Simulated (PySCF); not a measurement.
The PySCF input:
```python
from pyscf import gto, scf, dft

mol = gto.M(
    atom='''
C    -0.00551819    0.03208200    0.61232370
C    -0.01710497    0.04493818   -0.61130026
H     0.05212052   -0.21358621   -1.66624117
H     0.08361842   -0.24853489    1.66010049
''',
    basis='6-31g',
    charge=2,
    spin=2,
    verbose=4,
)

mf = dft.ROKS(mol)
mf.xc = 'pbe'
mf.kernel()
```

**Question.** Predict the Mulliken (on the basis functions themselves) charges in atom order from PBE/6-31G run with PySCF.

**Answer.** C1 0.48, C2 0.48, H3 0.52, H4 0.52

**Question.** What total energy does PBE/6-31G give?

**Answer.** -76.015534 Ha

**Question.** Predict the number of basis functions from PBE/6-31G.

**Answer.** 22

These values belong to the state on which the SCF converged, which isn't shown to be the lowest.
